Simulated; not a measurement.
in.yaml

```yaml
crystal:
  periodic: [false, false, false]
  atoms:
    - {symbol: Si, position_ang: [-0.042392, 0.081545, 1.171934]}
    - {symbol: P, position_ang: [0.073725, -0.027248, -0.995977]}
    - {symbol: H, position_ang: [0.017415, -1.441379, 1.194196]}
    - {symbol: H, position_ang: [-0.605598, -1.091045, -1.621383]}
    - {symbol: H, position_ang: [-0.496156, 1.097555, -1.621744]}
basis:
  gaussian: {orbitals: STO-3G}
magnetization: {spin_polarized: false, initial_magnetization: 2}
correlation: {method: ccsdt_q_b, electrons: all}
```

```sh
$ dft run in.yaml --threads 1 --pin off --events-out ev --progress --plain --max-ram 2393MiB
```

The program prints:

```
354 factors; integrals over basis functions are off by at most 2.6e-8 eV
mean field evaluation 1: about -16981.7579 eV, gradient 7.8e0 eV
mean field evaluation 2: about -16981.7808 eV, gradient 7.8e0 eV
mean field evaluation 4: about -16982.5121 eV, gradient 1.5e0 eV
mean field evaluation 8: about -16982.7086 eV, gradient 1.0e0 eV
mean field evaluation 16: about -16982.4912 eV, gradient 1.5e0 eV
mean field evaluation 32: about -16981.0988 eV, gradient 4.4e0 eV
mean field -16982.84815311 eV, -624.1081582387 hartree, gradient 7.9e-6 eV, S^2 2.000000; 2 other end points of the search recorded, 0 dependent functions left out
determinant -16982.84815311 eV, -624.1081582387 hartree, with singles and doubles -16985.27723978 eV, -624.1974255277 hartree
determinant -16980.77605840 eV, -624.0320101627 hartree, with singles and doubles -16983.40473891 eV, -624.1286123899 hartree
reference -16982.84815311 eV, -624.1081582387 hartree; 17, 15 occupied and 4, 6 virtual orbitals, 354 factors
second order -1.62554945 eV of doubles, -0.01192993 eV of singles
cycle   1  -2.10233007 eV  change   -4.6e-1 eV  update   6.9e-2
cycle   2  -2.42474320 eV  change   -3.2e-1 eV  update   3.4e-2
cycle   3  -2.44942935 eV  change   -2.5e-2 eV  update   1.6e-2
cycle   4  -2.46289300 eV  change   -1.3e-2 eV  update   1.1e-2
cycle   5  -2.46591335 eV  change   -3.0e-3 eV  update   6.3e-3
cycle   6  -2.46584574 eV  change    6.8e-5 eV  update   3.2e-3
cycle   7  -2.46615273 eV  change   -3.1e-4 eV  update   1.5e-3
cycle   8  -2.46694810 eV  change   -8.0e-4 eV  update   6.8e-4
cycle   9  -2.46675621 eV  change    1.9e-4 eV  update   2.9e-4
cycle  10  -2.46661046 eV  change    1.5e-4 eV  update   1.2e-4
cycle  11  -2.46659994 eV  change    1.1e-5 eV  update   6.1e-5
cycle  12  -2.46662549 eV  change   -2.6e-5 eV  update   2.0e-5
cycle  13  -2.46663235 eV  change   -6.9e-6 eV  update   9.2e-6
cycle  14  -2.46662326 eV  change    9.1e-6 eV  update   4.6e-6
cycle  15  -2.46662169 eV  change    1.6e-6 eV  update   1.7e-6
perturbative correction -0.00063888 eV, -0.0000234783 hartree
Total energy: -16985.31541367 eV, -624.1988283921 hartree
```

Ran on 1 thread of Arm Neoverse V1, shared host: 8 s wall, 0.39 GiB peak host memory.
